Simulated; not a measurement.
`F[C@@H]1CC[C@@H]1F` at its PBE0-D4/def2-TZVP geometry, where that method's forces vanish. Charge 0, multiplicity 1.

```json
{"atom": "F1", "x (Å)": "-1.006", "y (Å)": "-0.413", "z (Å)": "1.963"}
{"atom": "C2", "x (Å)": "-0.213", "y (Å)": "-0.557", "z (Å)": "0.862"}
{"atom": "C3", "x (Å)": "0.784", "y (Å)": "0.552", "z (Å)": "0.532"}
{"atom": "C4", "x (Å)": "0.458", "y (Å)": "0.285", "z (Å)": "-0.956"}
{"atom": "C5", "x (Å)": "-0.862", "y (Å)": "-0.358", "z (Å)": "-0.514"}
{"atom": "F6", "x (Å)": "-1.858", "y (Å)": "0.592", "z (Å)": "-0.449"}
{"atom": "H7", "x (Å)": "0.273", "y (Å)": "-1.538", "z (Å)": "0.910"}
{"atom": "H8", "x (Å)": "1.810", "y (Å)": "0.438", "z (Å)": "0.878"}
{"atom": "H9", "x (Å)": "0.392", "y (Å)": "1.519", "z (Å)": "0.849"}
{"atom": "H10", "x (Å)": "0.352", "y (Å)": "1.147", "z (Å)": "-1.613"}
{"atom": "H11", "x (Å)": "1.129", "y (Å)": "-0.442", "z (Å)": "-1.416"}
{"atom": "H12", "x (Å)": "-1.259", "y (Å)": "-1.224", "z (Å)": "-1.047"}
```

For each bond, give half the difference of the two atoms' forces along it (eV/Å; positive pushes the atoms apart) under PBE-D4, r2SCAN-D4, B3LYP-D4, ωB97M-V in def2-TZVPP. (An estimate is asked.)

The calculation gave: 
```csv
bond,length (Å),PBE-D4,r2SCAN-D4,B3LYP-D4,ωB97M-V
F1–C2,1.364,0.50,0.30,0.33,0.24
C2–C3,1.527,0.03,0.07,0.14,0.09
C2–C5,1.535,0.01,0.02,0.06,0.01
C2–H7,1.095,0.04,-0.10,-0.21,-0.18
C3–C4,1.547,0.09,0.18,0.27,0.20
C3–H8,1.089,0.03,-0.08,-0.14,-0.12
C3–H9,1.090,0.09,-0.08,-0.12,-0.11
C4–C5,1.533,0.05,0.10,0.17,0.12
C4–H10,1.089,0.07,-0.07,-0.16,-0.13
C4–H11,1.091,0.06,-0.07,-0.12,-0.11
C5–F6,1.377,0.53,0.32,0.37,0.26
C5–H12,1.092,-0.01,-0.14,-0.22,-0.20
```

B3LYP here is the variant with VWN-RPA as its local correlation; programs differ in this.

Program: an electronic-structure code.

Wall-clock times of runs on this molecule (12 atoms): PBE-D4/def2-TZVPP single point, 1.3 s; PBE0-D4/def2-TZVPP single point, 1.4 s; r2SCAN-D4/def2-TZVPP single point, 2 s; B3LYP-D4/def2-TZVPP single point, 2.2 s; wB97M-V/def2-TZVPP single point, 4.8 s; PBE0-D4/def2-TZVP relaxation, 12 s. They ran on 4 threads of AMD EPYC 9R45. The hosts were shared with other jobs. The program was a development build.
